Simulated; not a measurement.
## Counterpoise correction, worked out

The pair of H2S (SMILES S, atoms 1–3) and CH2F2 (SMILES FCF, atoms 4–8), both closed shells, in one local arrangement (a lower one may exist), relaxed at PBE0-D4/def2-TZVP:

```json
{"atom": "S1", "x (Å)": "-0.3562", "y (Å)": "-0.1862", "z (Å)": "-2.3949"}
{"atom": "H2", "x (Å)": "-0.0872", "y (Å)": "1.0010", "z (Å)": "-1.8299"}
{"atom": "H3", "x (Å)": "0.7108", "y (Å)": "-0.7565", "z (Å)": "-1.8139"}
{"atom": "F4", "x (Å)": "0.9991", "y (Å)": "-0.7417", "z (Å)": "0.9348"}
{"atom": "C5", "x (Å)": "-0.1194", "y (Å)": "-0.0413", "z (Å)": "1.2389"}
{"atom": "F6", "x (Å)": "0.0913", "y (Å)": "1.2561", "z (Å)": "0.9127"}
{"atom": "H7", "x (Å)": "-0.9464", "y (Å)": "-0.4237", "z (Å)": "0.6364"}
{"atom": "H8", "x (Å)": "-0.2919", "y (Å)": "-0.1077", "z (Å)": "2.3160"}
```

Basis: def2-TZVPPD; cores frozen in the correlated methods.

CCSD(T) total energies in eV:

| system | geometry | basis functions | energy |
| --- | --- | --- | --- |
| pair | pair | all | -17351.43843 |
| H2S | as in the pair | all (partner as ghosts) | -10855.54433 |
| CH2F2 | as in the pair | all (partner as ghosts) | -6495.80651 |
| H2S | as in the pair | its own | -10855.52962 |
| CH2F2 | as in the pair | its own | -6495.79879 |
| H2S | free (PBE0-D4 minimum) | its own | -10855.52982 |
| CH2F2 | free (PBE0-D4 minimum) | its own | -6495.79742 |

Task: Work out the interaction energy with and without the counterpoise correction, the superposition error, and the binding energy from the relaxed fragments.

Result: Without correction: -17351.43843 − (-10855.52962) − (-6495.79879) = -0.11002 eV.
With correction (each fragment in the whole basis): -17351.43843 − (-10855.54433) − (-6495.80651) = -0.08759 eV = -2.02 kcal/mol.
The superposition error is the difference, 0.02243 eV, 20 % of the uncorrected value: each fragment borrows its partner's functions.
Deformation from the free shapes: 0.00020 eV for H2S and -0.00137 eV for CH2F2 (a small negative value is possible, since the free shapes are minima of another method).
Binding energy from relaxed fragments: -0.08759 + 0.00020 + (-0.00137) = -0.08876 eV = -2.05 kcal/mol (electronic, without zero-point energy; negative means bound). For comparison, the corrected interaction energy by CCSD(T) at an estimated basis limit (MP2 extrapolated from triple and quadruple zeta, plus CCSD(T) − MP2 in triple zeta) is -0.100 eV; triple zeta with the correction binds less.

T1 diagnostic: at most 0.012.

For scale, one of the runs: CCSD(T)/def2-TZVPPD, 236 basis functions, launched by `dft run in.yaml --threads 4 --pin off --events-out ev --progress --plain --max-ram 9574MiB`. Time: 45 s of wall clock on 4 CPU threads of an INTEL XEON PLATINUM 8581C; the host was shared. Peak host memory: 4.5 GiB.

Hardware for the timed run behind this: 4 threads of Intel Xeon Platinum 8581C. The machine was shared, and the program was a development build.
